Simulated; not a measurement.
NH3 ··· C2H4O

The pair of NH3 (SMILES N, atoms 1–4) and C2H4O (SMILES CC=O, atoms 5–11), both closed shells, in one local arrangement (a lower one may exist), relaxed at PBE0-D4/def2-TZVP:

| atom | x (Å) | y (Å) | z (Å) |
| --- | --- | --- | --- |
| N1 | 0.0618 | -0.1346 | -1.9557 |
| H2 | -0.7230 | 0.0898 | -2.5553 |
| H3 | 0.5048 | 0.7409 | -1.7012 |
| H4 | 0.7271 | -0.6486 | -2.5205 |
| C5 | -0.6937 | -0.0851 | 1.4437 |
| C6 | 0.7147 | 0.1250 | 0.9996 |
| O7 | 1.2299 | 1.1983 | 0.8303 |
| H8 | -1.2151 | -0.6408 | 0.6591 |
| H9 | -1.1909 | 0.8662 | 1.6288 |
| H10 | -0.7080 | -0.7036 | 2.3465 |
| H11 | 1.2924 | -0.8074 | 0.8249 |

Program: an electronic-structure code. Basis: def2-TZVPPD, with def2-QZVPPD for the basis limit. Cores are frozen in the correlated methods. B3LYP uses VWN-RPA correlation. Extrapolation: Hartree–Fock as exp(−7.88 √X), correlation as X^−2.97. Interaction energies count from these two fragments, frozen as in the pair, with the counterpoise correction; negative means bound.

Q: What is the interaction energy by CCSD(T) at an estimated basis limit (MP2 extrapolated from triple and quadruple zeta, plus CCSD(T) − MP2 in triple zeta)? (Judge from chemistry; the value comes from the calculation.)

A: By the calculation: -14.3 kJ/mol. Hartree–Fock alone gives -7.2 kJ/mol at the basis limit. It counts from the two fragments frozen as in the pair.

The same quantity by other methods in triple zeta, and each one's difference from that estimate:
```json
{"method": "PBE-D4", "E_int (kJ/mol)": "-14.8", "difference": "-0.4"}
{"method": "revPBE-D4", "E_int (kJ/mol)": "-13.7", "difference": "0.6"}
{"method": "BLYP-D4", "E_int (kJ/mol)": "-13.6", "difference": "0.8"}
{"method": "r2SCAN-D4", "E_int (kJ/mol)": "-15.1", "difference": "-0.7"}
{"method": "B97M-V", "E_int (kJ/mol)": "-14.8", "difference": "-0.5"}
{"method": "PBE0-D4", "E_int (kJ/mol)": "-14.8", "difference": "-0.5"}
{"method": "B3LYP-D4", "E_int (kJ/mol)": "-14.5", "difference": "-0.2"}
{"method": "HSE06-D4", "E_int (kJ/mol)": "-14.7", "difference": "-0.3"}
{"method": "wB97X-V", "E_int (kJ/mol)": "-14.7", "difference": "-0.4"}
{"method": "wB97M-V", "E_int (kJ/mol)": "-14.8", "difference": "-0.5"}
{"method": "B2PLYP", "E_int (kJ/mol)": "-10.2", "difference": "4.1"}
{"method": "HF", "E_int (kJ/mol)": "-7.1", "difference": "7.2"}
{"method": "MP2", "E_int (kJ/mol)": "-13.2", "difference": "1.1"}
{"method": "CCSD", "E_int (kJ/mol)": "-12.0", "difference": "2.4"}
{"method": "CCSD(T)", "E_int (kJ/mol)": "-13.0", "difference": "1.3"}
```
Differences are method less estimate.

Q: Which atoms make the shortest contact between the fragments?

A: H3 and O7, 2.67 Å apart.

Basis-set superposition shift (counterpoise-corrected less uncorrected): CCSD(T) 2.1; MP2 2.1; HF 0.3; PBE0-D4 0.4; wB97M-V 0.5 kJ/mol.

T1 diagnostic: at most 0.015.

For scale, one of the runs: CCSD(T)/def2-TZVPPD, 270 basis functions, launched by `dft run in.yaml --threads 4 --pin off --events-out ev --progress --plain --max-ram 9574MiB`. The run took 4.2 min on 4 CPU threads of an Arm Neoverse N1 (shared host), with 7.3 GiB of host memory at its peak.
